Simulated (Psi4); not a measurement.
# MP2/6-31G(d) (density fitting, density fitting for correlation, spherical functions, sweep point 5) run of C2H4F− (SMILES C[CH-]F)

Aim: the vertical singlet–triplet gap of C2H4F− at MP2/6-31G* (density fitting, density fitting for correlation, spherical functions, sweep point 5), from 2 runs. Input form: a Python script.

The calculation is run with Psi4 1.11.

4 further runs of the same task are left out: 4 set aside as unsound or not needed.

## 1. The system as given

C2H4F− has 7 atoms, charge -1, and is taken as a singlet. SMILES: `C[CH-]F`. The coordinates come from a GFN2-xTB relaxation.

Bond lengths: C1–C2 1.534 Å, C2–F3 1.512 Å, C1–H4 1.112 Å, C1–H5 1.097 Å, C1–H6 1.097 Å, C2–H7 1.137 Å. Angles: C1–C2–F3 104.2°, C1–C2–H7 105.5°, F3–C2–H7 100.0°, C2–C1–H4 116.8°, C2–C1–H5 108.1°, C2–C1–H6 110.3°, H4–C1–H5 107.2°, H4–C1–H6 106.6°, H5–C1–H6 107.5°.

## 2. A single-point energy at MP2/6-31G(d) (density fitting, density fitting for correlation, spherical functions, sweep point 5)

Contents of run.py:

```python
import psi4

psi4.set_memory('1600 MB')
psi4.set_num_threads(1)
psi4.set_output_file('output.dat', False)

mol = psi4.geometry("""
-1 1
C     -0.93171057     0.68084943    -0.17357134
C      1.83118241    -0.08934625     0.24328334
F      1.69701185    -2.11443346     2.25489680
H     -2.28940320    -0.86377491    -0.60803828
H     -0.99669825     2.01681021    -1.75833347
H     -1.66411172     1.66089919     1.50072600
H      2.35374837    -1.29100420    -1.45896305
units bohr
symmetry c1
""")

psi4.set_options({
    'puream': True,
    'scf_type': 'df',
    'num_frozen_docc': 3,
    'd_convergence': 1e-06,
    'e_convergence': 1e-06,
})

result = psi4.energy('mp2/6-31G*', molecule=mol)
print(f'mp2/6-31G* energy: {result:.10f} Eh')
```

Launch:

```
$ python run.py
```

output.dat:

```text
[...]
  Running in c1 symmetry.
[...]
  Nuclear repulsion =   69.247302834738335
[...]
  Multiplicity = 1
[...]
  Nalpha       = 13
  Nbeta        = 13
[...]
    Number of basis functions: 50
[...]
   @DF-RHF iter   1:  -177.27111076352210   -9.38030e-01   8.17529e-03 ADIIS/DIIS
[...]
   @DF-RHF iter   9:  -177.36939057250919   -3.70906e-09   2.32641e-07 DIIS
[...]
    Orbital Energies [Eh]
    ---------------------
    Doubly Occupied:
       1A    -25.956078     2A    -10.997549     3A    -10.968742
       4A     -1.241926     5A     -0.755370     6A     -0.541716
       7A     -0.379052     8A     -0.357777     9A     -0.338779
      10A     -0.316688    11A     -0.284914    12A     -0.210224
      13A     -0.029533
[...]
  @DF-RHF Final Energy:  -177.36939057250919
   => Energetics <=
    Nuclear Repulsion Energy =             69.2473028347383348
    One-Electron Energy =                -388.4766906217871565
    Two-Electron Energy =                 141.8599972145396464
    Total Energy =                       -177.3693905725091895
[...]
 Multipole Moments:
 ------------------------------------------------------------------------------------
     Multipole            Electronic (a.u.)      Nuclear  (a.u.)        Total (a.u.)
 ------------------------------------------------------------------------------------
 L = 1.  Multiply by 2.5417464519 to convert [e a0] to [Debye]
 Dipole X            :          2.5573470           -3.4115633           -0.8542163
 Dipole Y            :         -2.9860702            2.8069711           -0.1790991
 Dipole Z            :          3.4685678           -3.5841157           -0.1155478
 Magnitude           :                                                    0.8804052
[...]
```

The script printed:

```text
mp2/6-31G* energy: -177.8010046094 Eh
```

It took 4.2 s on 1 thread of AMD EPYC, shared host; peak memory 0.19 GiB.

## 3. The triplet

Contents of run.py:

```python
import psi4

psi4.set_memory('1600 MB')
psi4.set_num_threads(1)
psi4.core.set_output_file('c2h4f.out', False)

molecule = psi4.geometry("""
-1 3
C     -0.93171057     0.68084943    -0.17357134
C      1.83118241    -0.08934625     0.24328334
F      1.69701185    -2.11443346     2.25489680
H     -2.28940320    -0.86377491    -0.60803828
H     -0.99669825     2.01681021    -1.75833347
H     -1.66411172     1.66089919     1.50072600
H      2.35374837    -1.29100420    -1.45896305
units au
symmetry c1
""")

psi4.set_options({
    'basis': '6-31G*',
    'reference': 'uhf',
    'puream': True,
    'scf_type': 'df',
    'num_frozen_docc': 3,
    'd_convergence': 1e-06,
    'e_convergence': 1e-06,
    'maxiter': 150,
})

E = psi4.energy("mp2", molecule=molecule)
print(f'total energy {E:.8f} hartree = {E * 27.211386:.5f} eV')
```

Launch:

```
$ python run.py
```

c2h4f.out:

```text
[...]
  Running in c1 symmetry.
[...]
  Nuclear repulsion =   69.247302834738335
[...]
  Multiplicity = 3
[...]
  Nalpha       = 14
  Nbeta        = 12
[...]
    Number of basis functions: 50
[...]
   @DF-UHF iter   1:  -177.07534367246063   -7.42263e-01   9.58553e-03 DIIS/ADIIS
[...]
   @DF-UHF iter  13:  -177.20474566806226   -5.90480e-08   6.33561e-07 DIIS
[...]
   @S^2 Observed:                2.019459192E+00
[...]
    Orbital Energies [Eh]
    ---------------------
    Alpha Occupied:
       1A    -25.889233     2A    -10.998764     3A    -10.985160
       4A     -1.223827     5A     -0.768450     6A     -0.575227
       7A     -0.395618     8A     -0.367626     9A     -0.335605
      10A     -0.300422    11A     -0.285302    12A     -0.205535
      13A     -0.140517    14A      0.143714
    Alpha Virtual:
      15A      0.447997    16A      0.507776    17A      0.519747
      18A      0.537371    19A      0.628455    20A      0.961114
      21A      0.984664    22A      1.004889    23A      1.035410
      24A      1.055339    25A      1.165595    26A      1.318408
[...]
  @DF-UHF Final Energy:  -177.20474566806226
   => Energetics <=
    Nuclear Repulsion Energy =             69.2473028347383348
    One-Electron Energy =                -388.7954566919903527
    Two-Electron Energy =                 142.3434081891897733
    Total Energy =                       -177.2047456680622588
  UHF NO Occupations:
  HONO-2 :   12  A 1.9960215
  HONO-1 :   13  A 1.0000000
[...]
 Multipole Moments:
 ------------------------------------------------------------------------------------
     Multipole            Electronic (a.u.)      Nuclear  (a.u.)        Total (a.u.)
 ------------------------------------------------------------------------------------
 L = 1.  Multiply by 2.5417464519 to convert [e a0] to [Debye]
 Dipole X            :          2.8185098           -3.4115633           -0.5930535
 Dipole Y            :         -2.5316430            2.8069711            0.2753280
 Dipole Z            :          3.3788496           -3.5841157           -0.2052660
 Magnitude           :                                                    0.6853117
[...]
```

On the terminal:

```text
total energy -177.61949750 hartree = -4833.27271 eV
```

It took 4.2 s on 1 thread of AMD EPYC, shared host; peak memory 0.18 GiB.

## 4. Summary of results

At MP2/6-31G* (density fitting, density fitting for correlation, spherical functions, sweep point 5), 3 core orbitals frozen:

| quantity | value |
| --- | --- |
| singlet: total energy | -177.80100 Eh |
| singlet: HOMO energy (Hartree–Fock orbitals) | -0.80 eV |
| singlet: LUMO energy (Hartree–Fock orbitals) | 12.27 eV |
| singlet: HOMO–LUMO gap (to an unbound level, set by the basis) | 13.07 eV |
| singlet: correlation energy (3 core orbitals frozen) | -431.6 mEh |
| triplet: total energy | -177.61950 Eh |
| triplet: HOMO energy (Hartree–Fock orbitals) (highest over α and β) | 3.91 eV |
| triplet: LUMO energy (Hartree–Fock orbitals) (lowest over α and β) | 11.13 eV |
| triplet: correlation energy (3 core orbitals frozen) | -414.8 mEh |
| triplet: ⟨S²⟩ of the reference determinant | 2.019 |
| vertical energy of the triplet above the singlet | 4.939 eV |

In words: At this shape the triplet lies 4.94 eV (114 kcal/mol) above the singlet. For an anion a state so high probably lies above electron detachment. The HOMO (triplet) lies at positive energy, 3.91 eV: the electron is unbound at this level or held by a compact basis; values depend on the basis.
